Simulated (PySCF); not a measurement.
C₂H₅, charge +1, multiplicity 1. Atoms are numbered in the order given.

```xyz
7

C     -0.0063    -0.7460     0.0000
C     -0.0397     0.6593     0.0000
H     -0.9071    -1.3589     0.0000
H      0.9463    -1.2742     0.0000
H      0.6239     1.0062     0.8276
H     -1.0107     1.1410     0.0000
H      0.6239     1.0062    -0.8276
```
Charge +1, spin multiplicity 1.

The structure is a stationary point at B3LYP-D3(BJ)/def2-TZVP. The geometry has at least one imaginary mode, so it is a saddle point at that level. The multiplicity is an assumed one; other spin states were not compared. The isomer is the one that the SMILES or the coordinates give; other isomers of the formula were not compared.

Computed with CAM-B3LYP/def2-TZVPD (PySCF).

ESP charges are fitted to the potential on shells at 1.4 to 2.0 van der Waals radii. Atomic charges (e):

```
atom  ESP fit  meta-Löwdin    IAO
----  -------  -----------  -----
C1       0.34   (withheld)   0.16
C2      -0.38   (withheld)  -0.44
H3       0.18   (withheld)   0.25
H4       0.15   (withheld)   0.25
H5       0.25   (withheld)   0.28
H6       0.21   (withheld)   0.22
H7       0.25   (withheld)   0.28
```

**Question.** What belongs in the gaps? (Estimate from the structure and the level; the computed values follow.)

**Answer.** 
- C1, meta-Löwdin: 0.23
- C2, meta-Löwdin: -0.33
- H3, meta-Löwdin: 0.21
- H4, meta-Löwdin: 0.21
- H5, meta-Löwdin: 0.25
- H6, meta-Löwdin: 0.19
- H7, meta-Löwdin: 0.25
